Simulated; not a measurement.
Lattice constants (Å)

A. Cu (fcc, Fm-3m)
B. Ag (fcc, Fm-3m)
C. Au (fcc, Fm-3m)

Computed with an electronic-structure code (plane waves, PAW), the program's default PAW set. Each column's cells are at rest at that level. The structures are the rest points that the relaxations reached, not proven lowest. Distinct lengths of the conventional cell; for sheets those of the run's cell.

| system | PBE | r2SCAN (own geometry) |
|---|---|---|
| A | 3.630 | ___ |
| B | 4.148 | 4.104 |
| C | 4.158 | ___ |

Task: Some entries are withheld; supply them.

Result: 
- A, r2SCAN (own geometry): 3.577
- C, r2SCAN (own geometry): 4.124

The program is an electronic-structure code.
